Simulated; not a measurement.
Input:

Input:
```yaml
crystal:
  periodic: [false, false, false]
  atoms:
    - {symbol: O, position_ang: [-0.00000000, -0.00000000, -0.10780208]}
    - {symbol: H, position_ang: [0.00000000, 0.00000000, 0.86241660]}
basis:
  gaussian:
    orbitals: cc-pVTZ
hamiltonian:
  xc: pbe
total_charge: -1
magnetization: {spin_polarized: false}
correlation: {method: rpa, electrons: outside_noble_gas}
```

Predict the final energy.

-75.77067 Eh (RPA@PBE/cc-pVTZ). The basis has 44 functions.
